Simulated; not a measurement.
A run for the program: R-CCSD(T)/aug-cc-pVDZ on H2O (SMILES O).

Input:
```yaml
crystal:
  periodic: [false, false, false]
  atoms:
    - {symbol: O, position_ang: [0.94141999, 0.08063314, 2.47672263]}
    - {symbol: H, position_ang: [0.57033749, -0.79574738, 2.65206878]}
    - {symbol: H, position_ang: [0.30577096, 0.73560710, 2.79757694]}
basis:
  gaussian:
    orbitals: aug-cc-pVDZ
magnetization: {spin_polarized: false}
correlation: {method: ccsd_t, electrons: outside_noble_gas}
scf: {lower_state_search: off}
```

The head of its log:

```
WARN dft: RAYON_NUM_THREADS=1 ignored (pool sized by the plan → 1); use --threads N
Functional definition: HF
these checks for a lower state are left out or cut short: stability, starts, cluster_reference, orbital_swaps, neighbouring_geometries, increment
integrals: 0.01 GiB planned
385 factors; integrals over basis functions are off by at most 7.9e-4 eV
mean field: 0.05 GiB planned
mean field evaluation 1: about -2067.2978 eV, gradient 3.3e1 eV
mean field evaluation 2: about -2067.2971 eV, gradient 3.3e1 eV
mean field evaluation 4: about -2069.1595 eV, gradient 1.5e0 eV
mean field evaluation 8: about -2069.1674 eV, gradient 6.0e-4 eV
mean field -2069.16736923 eV, -76.0404982872 hartree, gradient 2.2e-6 eV, S^2 0.000000; 0 other end points of the search recorded, 0 dependent functions left out
1 core orbitals not correlated
reference -2069.16736923 eV, -76.0404982872 hartree; 4, 4 occupied and 36, 36 virtual orbitals, 385 factors
```

**Question.** Give the final energy of this run.

**Answer.** -76.2736 hartree (reference determinant -76.0405, T1 diagnostic 0.012).
